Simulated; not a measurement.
The input, for the program:

```yaml
crystal:
  periodic: [false, false, false]
  atoms:
    - {symbol: In, position_ang: [0.000000, 0.000000, 0.000000]}
    - {symbol: H, position_ang: [0.000000, 0.000000, 1.849800]}
basis:
  gaussian: {orbitals: def2-SVP}
magnetization: {spin_polarized: true, initial_magnetization: 0}
hamiltonian: {xc: hf}
output: {forces: true, orbitals: {seedname: orbitals}}
```

```sh
$ dft run in.yaml --threads 1 --pin off --events-out ev --progress --plain --max-ram 2393MiB
```

The program prints:

```
390 factors; integrals over basis functions are off by at most 5.3e-4 eV
mean field evaluation 1: about -5163.6442 eV, gradient 4.6e0 eV
mean field evaluation 2: about -5163.6521 eV, gradient 4.6e0 eV
mean field evaluation 4: about -5163.9540 eV, gradient 3.4e-1 eV
mean field evaluation 8: about -5163.9559 eV, gradient 1.8e-3 eV
mean field evaluation 16: about -5163.9268 eV, gradient 3.2e-1 eV
mean field evaluation 32: about -5163.2271 eV, gradient 3.6e0 eV
mean field -5163.95586343 eV, -189.7718777259 hartree, gradient 1.3e-5 eV, S^2 0.000000; 0 other end points of the search recorded, 0 dependent functions left out
the calculation of the forces begins
reference -5163.95586343 eV, -189.7718777259 hartree; 11, 11 occupied and 20, 20 virtual orbitals, 390 factors
Total energy: -5163.95586343 eV, -189.7718777259 hartree
Atom 0 at     0.000000     0.000000     0.000000 Å, force    -0.000000    -0.000000    -0.013171 eV/Å
Atom 1 at     0.000000     0.000000     1.849800 Å, force     0.000000     0.000000     0.013171 eV/Å
Dipole moment:    -0.000000     0.000000    -0.073669 e Å
```

Forces (eV/Å):
```
In   0.000  0.000 -0.013
H    0.000  0.000  0.013
```

Ran on 1 thread of Intel Xeon 6975P-C, shared host: 0.54 s wall, 0.08 GiB peak host memory.
